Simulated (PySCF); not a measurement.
**`Nc1ccoc1`, C₄H₅NO**

Molfile (atoms numbered from 1):
```
C4H5NO
     RDKit          3D

 11 11  0  0  0  0  0  0  0  0999 V2000
    1.6505    0.0206    0.3784 N   0  0  0  0  0  0  0  0  0  0  0  0
    0.2639   -0.0128    0.1808 C   0  0  0  0  0  0  0  0  0  0  0  0
   -0.5391    1.0859   -0.2772 C   0  0  0  0  0  0  0  0  0  0  0  0
   -1.8209    0.6473   -0.2565 C   0  0  0  0  0  0  0  0  0  0  0  0
   -1.8886   -0.6264    0.1778 O   0  0  0  0  0  0  0  0  0  0  0  0
   -0.6071   -1.0247    0.4394 C   0  0  0  0  0  0  0  0  0  0  0  0
    2.0661   -0.9005    0.4436 H   0  0  0  0  0  0  0  0  0  0  0  0
    2.1343    0.5602   -0.3289 H   0  0  0  0  0  0  0  0  0  0  0  0
   -0.1920    2.0673   -0.5680 H   0  0  0  0  0  0  0  0  0  0  0  0
   -2.7611    1.1115   -0.5119 H   0  0  0  0  0  0  0  0  0  0  0  0
   -0.4875   -2.0318    0.8055 H   0  0  0  0  0  0  0  0  0  0  0  0
  1  2  1  0
  2  3  1  0
  3  4  2  0
  4  5  1  0
  5  6  1  0
  6  2  2  0
  1  7  1  0
  1  8  1  0
  3  9  1  0
  4 10  1  0
  6 11  1  0
M  END
```

Method used: PySCF, UKS CAM-B3LYP/6-31G* four-point reorganisation energy, gas phase. Geometry: CAM-B3LYP/6-31G*.

What is the inner reorganisation energy for hole transfer, with the ionisation energy?

λ = 0.547 (surface of the oxidised species) + 0.361 (surface of the starting species) = 0.908 eV. The ionisation energy is 7.78 eV vertical and 7.23 eV adiabatic without zero-point energy; at the relaxed geometry of the oxidised species the two energies differ by 6.87 eV. Largest bond changes: N1–C2 1.401 → 1.324 Å, C6–C2 1.360 → 1.427 Å, O5–C6 1.367 → 1.318 Å, C4–O5 1.347 → 1.379 Å, C3–C4 1.355 → 1.347 Å. ⟨S²⟩ of the relaxed oxidised species 0.762.

Cost: the PySCF run behind this (11 atoms in its input) took 7.7 s of wall time on one thread of Arm Neoverse V2, with a peak memory of 0.5 GiB. The host was shared with other jobs, which can slow a run.
